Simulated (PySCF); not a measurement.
# SiO (SMILES O=[Si]) at M06-2X/def2-TZVPPD

What is the vertical ionisation energy of SiO at M06-2X/def2-TZVPPD? The job is set up through a Python script.

The calculation is run with PySCF 2.14.0.

5 further runs of the same task are left out: 5 set aside as unsound or not needed.

### Step 1. The molecule

The species is SiO (2 atoms), meant as a singlet with charge 0. SMILES: `O=[Si]`. Geometry: relaxed at PBE0-D4/def2-TZVP.

Bond lengths: O1–Si2 1.509 Å.

### Step 2. The energy at M06-2X/def2-TZVPPD

Input file geometry.xyz:

```xyz
2
OSi
O     -0.640700     0.231500    -0.324000
Si     0.640700    -0.231500     0.324000
```

Input file calc.py:

```python
from pyscf import gto, dft

mol = gto.M(
    atom='geometry.xyz',
    basis='def2-tzvppd',
    max_memory=1860,
    verbose=3,
)

mf = dft.RKS(mol)
mf.xc = 'm06-2x'
mf.grids.level = 5
mf.conv_tol = 1e-10
mf.kernel()
if not mf.converged:
    mf = mf.newton().run(mf.mo_coeff, mf.mo_occ)

e_final = mf.e_tot
print(f'total energy: {e_final:.8f} hartree')
```

Launch:

```bash
$ OMP_NUM_THREADS=1 python calc.py
```

What it wrote:

```text
converged SCF energy = -364.719727562244
total energy: -364.71972756 hartree
```

Wall time 12 s (1 thread of Arm Neoverse V1, shared host); peak memory 0.45 GiB.

### Step 3. The doublet cation, same level

Input file job.py:

```python
from pyscf import gto, dft

mol = gto.M(
    atom='''
O     -1.210748     0.437472    -0.612271
Si     1.210748    -0.437472     0.612271
''',
    unit='bohr',
    verbose=3,
    charge=1,
    max_memory=1860,
    basis='def2-tzvppd',
    spin=1,
)

mf = dft.UKS(mol)
mf.xc = 'm06-2x'
mf.conv_tol = 1e-10
mf.grids.level = 5
mf.kernel()
if not mf.converged:
    mf = mf.newton().run(mf.mo_coeff, mf.mo_occ)

e_tot = mf.e_tot
print(f'total energy: {e_tot:.8f} hartree')
```

Launch:

```bash
$ OMP_NUM_THREADS=1 python job.py
```

What it wrote:

```text
WARN: HOMO -0.331536337940108 >= LUMO -0.331536337940101

converged SCF energy = -364.295228160019  <S^2> = 0.76337712  2S+1 = 2.0133327
total energy: -364.29522816 hartree
```

Run time: 31 s. Hardware: 1 thread of Arm Neoverse V1, shared host; peak memory 0.46 GiB.

### Step 4. Results

At M06-2X/def2-TZVPPD:

| quantity | value |
| --- | --- |
| singlet SiO: total energy | -364.71973 Eh |
| singlet SiO: dipole moment | 3.41 D |
| singlet SiO: HOMO energy | -10.10 eV |
| singlet SiO: LUMO energy | -1.16 eV |
| singlet SiO: HOMO–LUMO gap | 8.94 eV |
| doublet cation: total energy | -364.29523 Eh |
| doublet cation: HOMO energy (highest over α and β) | -19.27 eV |
| doublet cation: LUMO energy (lowest over α and β) | -13.02 eV |
| doublet cation: ⟨S²⟩ | 0.763 |
| vertical ionisation energy (to the doublet cation) | 11.551 eV |

**Reading.** The vertical ionisation energy comes to 11.55 eV (1115 kJ/mol). −ε(HOMO) before ionisation, 10.10 eV, is 1.45 eV below this ionisation energy.
